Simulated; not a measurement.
A run for the program: R-wB97X-V/def2-TZVPPD on C2H6 (SMILES CC) with ghost functions, monomers drawn apart or pushed together. Files ending in .json are basis or fitting sets from the Basis Set Exchange.

Input:
```yaml
crystal:
  periodic: [false, false, false]
  atoms:
    - {symbol: C, position_ang: [-1.02412667, -0.27266276, 6.17611153]}
    - {symbol: C, position_ang: [0.46126407, 0.04053660, 6.02060005]}
    - {symbol: H, position_ang: [-1.55795110, 0.55795256, 6.64207654]}
    - {symbol: H, position_ang: [-1.17984654, -1.15586100, 6.79875894]}
    - {symbol: H, position_ang: [-1.49463177, -0.46688174, 5.21013762]}
    - {symbol: H, position_ang: [0.61970651, 0.92617253, 5.40228250]}
    - {symbol: H, position_ang: [0.99535762, -0.78819339, 5.55120471]}
    - {symbol: H, position_ang: [0.93036909, 0.22718382, 6.98855914]}
basis:
  gaussian:
    orbitals: def2-TZVPPD.json
    ghost_atoms:
      - {symbol: C, position_ang: [-0.17962705, -0.32882657, 0.15073837]}
      - {symbol: O, position_ang: [0.61043520, 0.46425147, 0.04112421]}
hamiltonian:
  xc: {name: wB97X-V}
scf: {lower_state_search: off}
```

The head of its log:

```
WARN dft: RAYON_NUM_THREADS=1 ignored (pool sized by the plan → 1); use --threads N
Functional definition: wB97X-V
these checks for a lower state are left out or cut short: stability, starts, cluster_reference, orbital_swaps, neighbouring_geometries, increment
integrals: 0.15 GiB planned
1040 factors; their error is unknown
integrals: 0.19 GiB planned
347 factors; integrals over basis functions are off by at most 3.2e-5 eV
mean field: 1.43 GiB planned
mean field evaluation 1: about -2169.3807 eV, gradient 3.6e1 eV
mean field evaluation 2: about -2170.8470 eV, gradient 2.6e1 eV
```

Problem. What total energy does the run end on?

Solution. -79.8312 hartree.
